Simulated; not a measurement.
## Relative stability

The two ends of one reaction step of C$_{2}$H$_{4}$ClF, singlet (PBE0-D4/def2-TZVP).

A:

| atom | x (Å) | y (Å) | z (Å) |
| --- | --- | --- | --- |
| F1 | -0.5415 | -0.9735 | 1.3322 |
| C2 | 0.1873 | -0.6316 | 0.2326 |
| Cl3 | -0.2081 | -1.7700 | -1.0818 |
| H4 | 1.2399 | -0.7997 | 0.4644 |
| C5 | -0.1145 | 0.7815 | -0.1666 |
| H6 | 0.1289 | 1.4472 | 0.6644 |
| H7 | 0.4805 | 1.0629 | -1.0352 |
| H8 | -1.1724 | 0.8830 | -0.4101 |

B:

```xyz
8
angstrom
F -2.0070 -0.2105 1.3513
C 0.7653 -0.4766 -0.1859
Cl 0.5444 -1.7613 -1.2996
H 1.2992 -0.7745 0.7085
C 0.3352 0.7590 -0.3972
H 0.5283 1.5244 0.3453
H -0.1858 1.0391 -1.3045
H -1.2794 -0.0998 0.7822
```

Program: an electronic-structure code. Basis: def2-TZVPP. Cores are frozen in the correlated methods. B3LYP uses VWN-RPA correlation.

Q: Which structure is lower at CCSD(T), and by how much? (Judge from chemistry; the value comes from the calculation.)

A: By the calculation: A, by 14.60 kcal/mol (electronic energy, against the other). By their contacts, A is C₂H₄ClF (CC(F)Cl) and B is a complex of C₂H₃Cl (C=CCl) + HF.

All methods give the same order:

```
      method  E(B) − E(A) (kcal/mol)
       SPW92                   21.49
      PBE-D4                   15.71
     BLYP-D4                   12.29
   r2SCAN-D4                   17.95
      B97M-V                   17.96
     PBE0-D4                   18.03
    B3LYP-D4                   14.68
  r2SCAN0-D4                   19.11
    BHLYP-D4                   17.64
CAM-B3LYP-D4                   17.62
     wB97X-V                   19.79
     wB97M-V                   17.27
      B2PLYP                   14.74
    PBE-QIDH                   18.42
  RPA on PBE                   15.42
          HF                   17.62
         MP2                   14.14
        CCSD                   15.38
     CCSD(T)                   14.60
```

The T1 diagnostic stays at or below 0.011.

For scale, one of the runs: CCSD(T)/def2-TZVPP, 191 basis functions, launched by `dft run in.yaml --threads 2 --pin off --events-out ev --progress --plain --max-ram 4352MiB`. Hardware: 2 CPU threads of an Arm Neoverse V2, shared host. Wall time 65 s; peak host memory 2.2 GiB.
